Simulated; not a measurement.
Input file:

```yaml
crystal:
  periodic: [false, false, false]
  atoms:
    - {symbol: Al, position_ang: [0.000000, 0.000000, -0.321500]}
    - {symbol: Ga, position_ang: [0.000000, 0.000000, -2.992000]}
    - {symbol: H, position_ang: [0.000000, 0.000000, 3.313500]}
basis:
  gaussian: {orbitals: 6-31G}
magnetization: {spin_polarized: true, initial_magnetization: 1}
correlation: {method: ccsd_t, electrons: outside_noble_gas}
accuracy: high
```

```sh
$ dft run in.yaml --threads 1 --pin off --events-out ev --progress --plain --max-ram 2393MiB
```

Log:

```
726 factors; integrals over basis functions are off by at most 4.5e-9 eV
mean field evaluation 1: about -58915.4511 eV, gradient 8.8e0 eV
mean field evaluation 2: about -58915.4655 eV, gradient 8.8e0 eV
mean field evaluation 4: about -58917.6719 eV, gradient 1.8e0 eV
mean field evaluation 8: about -58917.7855 eV, gradient 3.5e-1 eV
mean field evaluation 16: about -58919.8550 eV, gradient 2.2e-1 eV
mean field evaluation 32: about -58919.8864 eV, gradient 3.4e-2 eV
mean field evaluation 64: about -58919.6239 eV, gradient 1.1e-2 eV
mean field evaluation 96: about -58919.1616 eV, gradient 1.1e-2 eV
mean field evaluation 128: about -58919.3982 eV, gradient 4.6e-1 eV
mean field evaluation 160: about -58917.7847 eV, gradient 1.2e-4 eV
...
cycle  21  -1.92276671 eV  change    5.0e-8 eV  update   5.1e-8
cycle  22  -1.92276669 eV  change    1.3e-8 eV  update   2.6e-8
cycle  23  -1.92276669 eV  change    6.2e-9 eV  update   1.5e-8
cycle  24  -1.92276668 eV  change    2.8e-9 eV  update   1.0e-8
cycle  25  -1.92276668 eV  change    2.4e-9 eV  update   8.3e-9
cycle  26  -1.92276668 eV  change    3.2e-9 eV  update   6.3e-9
cycle  27  -1.92276667 eV  change    3.9e-9 eV  update   3.9e-9
cycle  28  -1.92276667 eV  change    2.5e-9 eV  update   2.5e-9
cycle  29  -1.92276667 eV  change    1.1e-9 eV  update   1.6e-9
cycle  30  -1.92276667 eV  change   2.1e-10 eV  update  8.7e-10
perturbative correction -0.04603689 eV, -0.0016918247 hartree
Total energy: -58922.01018302 eV, -2165.3439354530 hartree
```

Ran on 1 thread of Arm Neoverse V2, shared host: 36 s wall, 0.17 GiB peak host memory.
